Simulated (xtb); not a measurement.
xtb input:

```bash
xtb mol.xyz --gfn 1 --opt tight --chrg 0 --uhf 0
```
mol.xyz:
```
2

H     -0.00000000    -0.00000000    -0.37201156
H      0.00000000     0.00000000     0.37201156
```

### Question
Which total energy does the run end on?

### Answer
-1.03671 Eh (GFN1-xTB).
